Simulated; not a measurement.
## Nudged elastic band run: C2H5ClNOP

input.yaml

```yaml
crystal:
  periodic: [false, false, false]
  atoms:
    - { symbol: O, position_ang: [1.241685, -2.860437, -0.252227] }
    - { symbol: P, position_ang: [0.188575, -2.03563, 0.734953] }
    - { symbol: "N", position_ang: [0.257394, -0.458507, -0.046939] }
    - { symbol: C, position_ang: [-0.600492, 0.458792, 0.194879] }
    - { symbol: C, position_ang: [-0.509495, 1.787837, -0.498137] }
    - { symbol: Cl, position_ang: [-2.111792, 2.228206, -1.210438] }
    - { symbol: H, position_ang: [1.972833, -2.27405, -0.538292] }
    - { symbol: H, position_ang: [1.078304, -1.601082, 1.808551] }
    - { symbol: H, position_ang: [-1.452159, 0.358895, 0.91389] }
    - { symbol: H, position_ang: [-0.246042, 2.592979, 0.218956] }
    - { symbol: H, position_ang: [0.246489, 1.745798, -1.304495] }
basis:
  gaussian: { orbitals: def2-SVP }
hamiltonian:
  xc: pbe
  dispersion: d4
neb:
  order_check: false
  images: 5
  f_tol: 0.2
  max_iterations: 60
  final_atoms:
    - { symbol: O, position_ang: [1.64452654, -2.58469436, 0.088605] }
    - { symbol: P, position_ang: [0.25631962, -2.15642032, 0.96907707] }
    - { symbol: "N", position_ang: [0.15607599, -0.5537075, 0.33457831] }
    - { symbol: C, position_ang: [-0.60136073, 0.52335111, 0.58661398] }
    - { symbol: C, position_ang: [-0.47475541, 1.7376542, -0.20985295] }
    - { symbol: Cl, position_ang: [-1.47202037, 1.67701723, -1.8316579] }
    - { symbol: H, position_ang: [1.40269004, -3.2398281, -0.59426701] }
    - { symbol: H, position_ang: [0.88674184, -0.4225318, -0.38683389] }
    - { symbol: H, position_ang: [-1.42138365, 0.40361369, 1.31083411] }
    - { symbol: H, position_ang: [-0.87135641, 2.6279449, 0.3083776] }
    - { symbol: H, position_ang: [0.55982254, 1.93040194, -0.55477333] }
  initial_path:
    images:
      - { positions_ang: [[1.241685, -2.860437, -0.252227], [0.188575, -2.03563, 0.734953], [0.257394, -0.458507, -0.046939], [-0.600492, 0.458792, 0.194879], [-0.509495, 1.787837, -0.498137], [-2.111792, 2.228206, -1.210438], [1.972833, -2.27405, -0.538292], [1.078304, -1.601082, 1.808551], [-1.452159, 0.358895, 0.91389], [-0.246042, 2.592979, 0.218956], [0.246489, 1.745798, -1.304495]] }
      - { positions_ang: [[1.23966339, -2.8557396, -0.15317071], [0.16029804, -2.02697997, 0.79763333], [0.27709827, -0.4772321, -0.00888422], [-0.56201182, 0.4387485, 0.21757588], [-0.48899213, 1.76467864, -0.47526974], [-2.03460764, 2.13693962, -1.2865438], [1.8336791, -2.2337973, -0.5662256], [1.09059419, -1.45470698, 1.50410526], [-1.44750722, 0.32426257, 0.92866781], [-0.31257269, 2.56649295, 0.26908714], [0.30965851, 1.76013468, -1.20627437]] }
      - { positions_ang: [[1.23764179, -2.85104219, -0.05411442], [0.13202109, -2.01832995, 0.86031367], [0.29680253, -0.4959572, 0.02917056], [-0.52353164, 0.41870499, 0.24027276], [-0.46848927, 1.74152028, -0.45240248], [-1.95742329, 2.04567323, -1.36264959], [1.6945252, -2.19354461, -0.5941592], [1.10288437, -1.30833195, 1.19965953], [-1.44285544, 0.28963014, 0.94344563], [-0.37910338, 2.5400069, 0.31921829], [0.37282802, 1.77447136, -1.10805374]] }
      - { positions_ang: [[1.23562018, -2.84634479, 0.04494187], [0.10374413, -2.00967992, 0.922994], [0.3165068, -0.5146823, 0.06722534], [-0.48505145, 0.39866149, 0.26296964], [-0.4479864, 1.71836191, -0.42953523], [-1.88023893, 1.95440685, -1.43875539], [1.55537131, -2.15329191, -0.62209281], [1.11517456, -1.16195693, 0.89521379], [-1.43820365, 0.2549977, 0.95822344], [-0.44563407, 2.51352085, 0.36934943], [0.43599753, 1.78880804, -1.00983311]] }
      - { positions_ang: [[1.3719223, -2.75912798, 0.05949625], [0.15460263, -2.05859339, 0.93835503], [0.26302986, -0.5276907, 0.156343], [-0.52382121, 0.4402247, 0.37085109], [-0.4569094, 1.72479268, -0.3563078], [-1.74416608, 1.86194365, -1.56972289], [1.50447755, -2.51547064, -0.61281754], [1.03903032, -0.91548188, 0.46786457], [-1.43259699, 0.30453636, 1.07576033], [-0.58754152, 2.5516622, 0.34902549], [0.47727253, 1.83600601, -0.85814651]] }
      - { positions_ang: [[1.50822442, -2.67191117, 0.07405063], [0.20546112, -2.10750685, 0.95371605], [0.20955293, -0.5406991, 0.24546066], [-0.56259097, 0.48178791, 0.47873253], [-0.46583241, 1.73122344, -0.28308037], [-1.60809322, 1.76948044, -1.70069039], [1.4535838, -2.87764937, -0.60354227], [0.96288608, -0.66900684, 0.04051534], [-1.42699032, 0.35407503, 1.19329722], [-0.72944896, 2.58980355, 0.32870154], [0.51854754, 1.88320397, -0.70645992]] }
      - { positions_ang: [[1.64452654, -2.58469436, 0.088605], [0.25631962, -2.15642032, 0.96907707], [0.15607599, -0.5537075, 0.33457831], [-0.60136073, 0.52335111, 0.58661398], [-0.47475541, 1.7376542, -0.20985295], [-1.47202037, 1.67701723, -1.8316579], [1.40269004, -3.2398281, -0.59426701], [0.88674184, -0.4225318, -0.38683389], [-1.42138365, 0.40361369, 1.31083411], [-0.87135641, 2.6279449, 0.3083776], [0.55982254, 1.93040194, -0.55477333]] }
```

Launched with:

```bash
$ dft run input.yaml --threads 2 --pin off --max-ram 3072MiB --backend cpu --events-out ev --progress --plain --runs-dir out
```

Output, in part (warnings, iteration lines, the closing report on the highest movable image, with atoms numbered from 0):

```
NEB end point (image 0): max|allowed force component| = 1.763e-2 eV/Å (the criterion of neb.relax_end_points is 4.000e-2)
NEB end point (image 6): max|allowed force component| = 1.908e-2 eV/Å (the criterion of neb.relax_end_points is 4.000e-2)
NEB iter   1: max|band force component| = 3.417e1 eV/Å  barrier→ = 6.6454 eV  barrier← = 6.3154 eV  Δτ_max = 0.1979 Å  (223 SCF iters)
NEB iter   2: max|band force component| = 3.437e0 eV/Å  barrier→ = 2.3005 eV  barrier← = 1.9704 eV  Δτ_max = 0.1977 Å  (190 SCF iters)
NEB iter   3: max|band force component| = 1.677e0 eV/Å  barrier→ = 1.7118 eV  barrier← = 1.3817 eV  Δτ_max = 0.1853 Å  (183 SCF iters)
NEB iter   4: max|band force component| = 9.249e-1 eV/Å  barrier→ = 1.3185 eV  barrier← = 0.9884 eV  Δτ_max = 0.0684 Å  (167 SCF iters)
NEB iter   5: max|band force component| = 5.688e-1 eV/Å  barrier→ = 1.2305 eV  barrier← = 0.9004 eV  Δτ_max = 0.0272 Å  (160 SCF iters)
NEB iter   6: max|band force component| = 1.206e0 eV/Å  barrier→ = 1.2216 eV  barrier← = 0.8915 eV  CI = image 4  Δτ_max = 0.1921 Å  (166 SCF iters)
NEB iter   7: max|band force component| = 1.796e0 eV/Å  barrier→ = 1.7332 eV  barrier← = 1.4031 eV  CI = image 4  Δτ_max = 0.1961 Å  (167 SCF iters)
NEB iter   8: max|band force component| = 8.835e-1 eV/Å  barrier→ = 1.9199 eV  barrier← = 1.5898 eV  CI = image 4  Δτ_max = 0.0999 Å  (167 SCF iters)
NEB iter   9: max|band force component| = 2.463e-1 eV/Å  barrier→ = 1.8824 eV  barrier← = 1.5523 eV  CI = image 4  Δτ_max = 0.0344 Å  (155 SCF iters)
NEB iter  10: max|band force component| = 1.216e-1 eV/Å  barrier→ = 1.8755 eV  barrier← = 1.5454 eV  CI = image 4  Δτ_max = 0.0000 Å  (320 SCF iters)
Total energy: -27474.64503519 eV, -1009.6745820600 hartree
Atom 0 at     1.345725    -2.907267    -0.055229 Å, force     0.013687     0.011073     0.056970 eV/Å
Atom 1 at     0.364930    -2.120603     1.048712 Å, force    -0.037240    -0.077405     0.019373 eV/Å
Atom 2 at     0.232462    -0.565557     0.231276 Å, force     0.141165    -0.010556     0.011826 eV/Å
Atom 3 at    -0.613471     0.443323     0.409426 Å, force    -0.099708     0.002544     0.055879 eV/Å
Atom 4 at    -0.454757     1.697086    -0.353809 Å, force     0.012519    -0.011945    -0.000415 eV/Å
Atom 5 at    -1.719753     1.820779    -1.708591 Å, force    -0.001917     0.004770    -0.006613 eV/Å
Atom 6 at     1.287114    -2.480351    -0.934706 Å, force    -0.013689     0.034194    -0.026822 eV/Å
Atom 7 at     1.218941    -0.639876     0.908891 Å, force    -0.077217     0.042650    -0.098703 eV/Å
Atom 8 at    -1.502532     0.341336     1.066843 Å, force     0.046515     0.005602    -0.015375 eV/Å
Atom 9 at    -0.625456     2.604236     0.256836 Å, force    -0.000118     0.006154     0.003986 eV/Å
Atom 10 at     0.532098     1.749695    -0.848949 Å, force     0.016003    -0.007082    -0.000107 eV/Å
Dipole moment:     0.249767     0.078744     0.226384 e Å
```

The run converged. The threshold of 0.2 eV/Å is loose, so the images may lie well off the minimum-energy path. Neighbouring images differ by up to 1.4 eV, so the band resolves the path poorly. Another band between the same ends (5 images) ends at a top of the same energy, where a vibrational analysis finds 1 clearly imaginary mode. The orbitals stay closed-shell, which can raise the energy where a bond breaks towards radicals; this wasn't checked here.

Final band (atoms are numbered from 1 in the order of the input):

```tsv
image	path coordinate (Å)	energy (kJ/mol)	P2–H8 (Å)	N3–H8 (Å)
0	0.00	0.0	1.46	2.33
1	0.64	1.3	1.46	2.31
2	1.27	10.3	1.46	2.22
3	1.91	56.5	1.46	1.88
4	2.55	181.0	1.72	1.20
5	3.55	50.1	2.25	1.03
6	4.56	31.8	2.29	1.04
```

Time of the run: 81 s on 2 threads of Intel(R) Xeon(R) Platinum 8488C (Sapphire Rapids) (shared host), peak memory 0.18 GiB.
